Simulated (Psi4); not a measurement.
# CAM-B3LYP/6-31G(d) (spherical functions) run of Si3H8 (trisilane)

Aim: the vertical singlet–triplet gap of Si3H8 (trisilane) at CAM-B3LYP/6-31G* (spherical functions), from 2 runs. Input form: a Python script.

The results are computed with Psi4 1.11.

1 further run of the same task is left out (set aside as unsound or not needed).

### Step 1. The molecule

The species is Si3H8 (11 atoms), meant as a singlet with charge 0. As SMILES, `[SiH3][SiH2][SiH3]`. Geometry: relaxed at PBE0-D4/def2-TZVP.

Bond lengths: Si1–Si2 2.338 Å, Si2–Si3 2.338 Å, Si1–H4 1.488 Å, Si1–H5 1.488 Å, Si1–H6 1.488 Å, Si2–H7 1.490 Å, Si2–H8 1.490 Å, Si3–H9 1.488 Å, Si3–H10 1.488 Å, Si3–H11 1.488 Å. Some angles: Si1–Si2–Si3 110.4°, Si1–Si2–H7 109.6°, Si1–Si2–H8 109.6°, Si3–Si2–H7 109.6°, Si3–Si2–H8 109.6°, Si2–Si1–H4 111.2°, Si2–Si1–H5 109.8°, Si2–Si1–H6 109.8°, Si2–Si3–H9 109.8°, Si2–Si3–H10 109.8°.

### Step 2. Energy and forces at CAM-B3LYP/6-31G(d) (spherical functions)

Input file calc.py:

```python
import psi4

psi4.set_memory('1600 MB')
psi4.set_num_threads(1)
psi4.core.set_output_file('h8si3.out', False)

geom = psi4.geometry("""
0 1
Si    -1.292570     1.366730    -0.525270
Si    -0.462570    -0.807300    -0.296320
Si     1.631930    -0.774400     0.742750
H     -2.625850     1.367720    -1.185120
H     -0.354030     2.180440    -1.344070
H     -1.422540     2.000090     0.814640
H     -0.343400    -1.440160    -1.640160
H     -1.410380    -1.620800     0.516390
H      1.515950    -0.154940     2.090430
H      2.583820     0.031780    -0.068050
H      2.179610    -2.149160     0.894770
symmetry c1
no_reorient
no_com
""")

psi4.set_options({
    'basis': '6-31G*',
    'reference': 'rks',
    'puream': True,
    'e_convergence': 1e-09,
    'd_convergence': 1e-08,
    'scf_type': 'pk',
    'dft_radial_points': 99,
    'dft_spherical_points': 590,
})

energy_value, wavefunction = psi4.gradient('cam-b3lyp', return_wfn=True)
print('gradient / Eh bohr^-1')
print(energy_value.np.round(6))
print(f'energy = {wavefunction.energy():.10f} Eh')
```

Launch:

```sh
$ python calc.py
```

h8si3.out:

```text
[...]
  Running in c1 symmetry.
[...]
  Nuclear repulsion =  193.117837117706443
[...]
  Multiplicity = 1
[...]
  Nalpha       = 25
  Nbeta        = 25
[...]
    Number of basis functions: 70
[...]
   @RKS iter   1:  -873.17520873799185   -7.12045e-01   2.82827e-03 DIIS/ADIIS
[...]
   @RKS iter   9:  -873.21269753676165   -1.67120e-11   5.08463e-09 DIIS
[...]
    Orbital Energies [Eh]
    ---------------------
    Doubly Occupied:
       1A    -66.180870     2A    -66.180860     3A    -66.177254
       4A     -5.349297     5A     -5.349269     6A     -5.346006
       7A     -3.707064     8A     -3.707058     9A     -3.707052
      10A     -3.707044    11A     -3.706912    12A     -3.706898
      13A     -3.703859    14A     -3.703616    15A     -3.703548
      16A     -0.659640    17A     -0.613273    18A     -0.559849
      19A     -0.435856    20A     -0.423594    21A     -0.412760
      22A     -0.412056    23A     -0.397423    24A     -0.364993
      25A     -0.337174
[...]
  @RKS Final Energy:  -873.21269753676165
   => Energetics <=
    Nuclear Repulsion Energy =            193.1178371177064435
    One-Electron Energy =               -1593.3129241933606863
    Two-Electron Energy =                 576.6130724609329263
    DFT Exchange-Correlation Energy =     -49.6306829220403003
    Empirical Dispersion Energy =           0.0000000000000000
    VV10 Nonlocal Energy =                  0.0000000000000000
    Total Energy =                       -873.2126975367616524
[...]
 Multipole Moments:
 ------------------------------------------------------------------------------------
     Multipole            Electronic (a.u.)      Nuclear  (a.u.)        Total (a.u.)
 ------------------------------------------------------------------------------------
 L = 1.  Multiply by 2.5417464519 to convert [e a0] to [Debye]
 Dipole X            :          3.0102540           -3.0268877           -0.0166337
 Dipole Y            :          5.2520498           -5.2810475           -0.0289978
 Dipole Z            :          1.9262308           -1.9368370           -0.0106062
 Magnitude           :                                                    0.0350719
[...]
  -Total Gradient:
     Atom            X                  Y                   Z
    ------   -----------------  -----------------  -----------------
       1        0.000600015184     0.000168637292     0.000310114757
       2       -0.000047109021    -0.000084629268    -0.000028958041
       3       -0.000111323273     0.000684134422     0.000000677665
       4       -0.000688106599    -0.000421506084    -0.000376248752
       5        0.000720503028    -0.000011722544    -0.000479526763
       6        0.000058943557    -0.000123533974     0.000851781254
       7        0.000376873163     0.000028676881    -0.000825167654
       8       -0.000423869820    -0.000109021369     0.000797793679
       9       -0.000543807883     0.000316155835     0.000595243320
      10        0.000115342106     0.000433759507    -0.000739091578
      11       -0.000057536472    -0.000881075114    -0.000106646126
[...]
```

On the terminal:

```text
gradient / Eh bohr^-1
[[ 6.00e-04  1.69e-04  3.10e-04]
 [-4.70e-05 -8.50e-05 -2.90e-05]
 [-1.11e-04  6.84e-04  1.00e-06]
 [-6.88e-04 -4.22e-04 -3.76e-04]
 [ 7.21e-04 -1.20e-05 -4.80e-04]
 [ 5.90e-05 -1.24e-04  8.52e-04]
 [ 3.77e-04  2.90e-05 -8.25e-04]
 [-4.24e-04 -1.09e-04  7.98e-04]
 [-5.44e-04  3.16e-04  5.95e-04]
 [ 1.15e-04  4.34e-04 -7.39e-04]
 [-5.80e-05 -8.81e-04 -1.07e-04]]
energy = -873.2126975368 Eh
```

Run time: 30 s. Hardware: 1 thread of Intel Xeon Platinum 8375C at 2.90GHz (Ice Lake), shared host; peak memory 0.81 GiB.

### Step 3. The triplet

Input file calc.py:

```python
import psi4

psi4.set_memory('1600 MB')
psi4.set_num_threads(1)
psi4.set_output_file('run.log', False)

molecule = psi4.geometry("""
0 3
Si    -2.44260330     2.58274539    -0.99261644
Si    -0.87413061    -1.52557590    -0.55996365
Si     3.08390075    -1.46340391     1.40359408
H     -4.96213734     2.58461622    -2.23955222
H     -0.66901974     4.12043443    -2.53992419
H     -2.68821100     3.77962232     1.53944649
H     -0.64893195    -2.72150798    -3.09945320
H     -2.66523193    -3.06286810     0.97583567
H      2.86473032    -0.29279417     3.95034018
H      4.88271216     0.06005550    -0.12859586
H      4.11886596    -4.06132380     1.69087024
units au
symmetry c1
""")

options = {'basis': '6-31G*', 'reference': 'uks', 'puream': True, 'e_convergence': 1e-09, 'd_convergence': 1e-08, 'scf_type': 'pk', 'dft_radial_points': 99, 'dft_spherical_points': 590, 'maxiter': 100}
psi4.set_options(options)

energy_value = psi4.gradient('cam-b3lyp')
print('gradient / Eh bohr^-1')
print(energy_value.np.round(6))
```

Launch:

```sh
$ python calc.py
```

run.log, cut to the lines that bear on the results:

```text
[...]
  Running in c1 symmetry.
[...]
  Nuclear repulsion =  193.117837226625369
[...]
  Multiplicity = 3
[...]
  Nalpha       = 26
  Nbeta        = 24
[...]
    Number of basis functions: 70
[...]
   @UKS iter   1:  -872.93927055102995   -4.76106e-01   2.65292e-03 DIIS/ADIIS
[...]
   @UKS iter  15:  -872.97677687820953   -4.54747e-12   7.41497e-09 DIIS
[...]
   @S^2 Observed:                2.004254186E+00
[...]
  @UKS Final Energy:  -872.97677687820953
   => Energetics <=
    Nuclear Repulsion Energy =            193.1178372266253689
    One-Electron Energy =               -1592.2482020642546559
    Two-Electron Energy =                 575.7571884222386416
    DFT Exchange-Correlation Energy =     -49.6036004628188820
    Empirical Dispersion Energy =           0.0000000000000000
    VV10 Nonlocal Energy =                  0.0000000000000000
    Total Energy =                       -872.9767768782095345
[...]
 Multipole Moments:
[...]
  -Total Gradient:
     Atom            X                  Y                   Z
    ------   -----------------  -----------------  -----------------
       1        0.017222905393    -0.023970036562     0.006543633476
       2        0.005817341947     0.010112723087     0.003645075423
       3       -0.026385284644     0.007971817137    -0.012410807031
       4        0.013231092934    -0.012033499406     0.005538193889
       5       -0.001331797575     0.006696542058     0.000100594257
       6       -0.001161419036     0.006730811229    -0.000219087302
       7       -0.001870504822    -0.003542189458    -0.001678319441
       8       -0.002228910713    -0.003607061875    -0.000933931350
       9        0.006012474601     0.001462877587     0.002902263422
      10        0.005841971854     0.001454977723     0.003221776121
      11       -0.015147840676     0.008723100035    -0.006709348858
[...]
```

On the terminal:

```text
gradient / Eh bohr^-1
[[ 0.017223 -0.02397   0.006544]
 [ 0.005817  0.010113  0.003645]
 [-0.026385  0.007972 -0.012411]
 [ 0.013231 -0.012033  0.005538]
 [-0.001332  0.006697  0.000101]
 [-0.001161  0.006731 -0.000219]
 [-0.001871 -0.003542 -0.001678]
 [-0.002229 -0.003607 -0.000934]
 [ 0.006012  0.001463  0.002902]
 [ 0.005842  0.001455  0.003222]
 [-0.015148  0.008723 -0.006709]]
```

Run time: 53 s. Hardware: 1 thread of Intel Xeon Platinum 8375C at 2.90GHz (Ice Lake), shared host; peak memory 0.81 GiB.

### Step 4. Results

At CAM-B3LYP/6-31G* (spherical functions):

| quantity | value |
| --- | --- |
| singlet: total energy | -873.21270 Eh |
| singlet: dipole moment | 0.09 D |
| singlet: HOMO energy | -9.17 eV |
| singlet: LUMO energy | 1.24 eV |
| singlet: HOMO–LUMO gap | 10.42 eV |
| singlet: largest force on an atom | 0.047 eV/Å |
| triplet: total energy | -872.97678 Eh |
| triplet: dipole moment | 0.01 D |
| triplet: HOMO energy (highest over α and β) | -2.81 eV |
| triplet: ⟨S²⟩ | 2.004 |
| triplet: largest force on an atom | 1.555 eV/Å |
| vertical energy of the triplet above the singlet | 6.420 eV |

What this shows: At this shape the triplet lies 6.42 eV (148 kcal/mol) above the singlet.
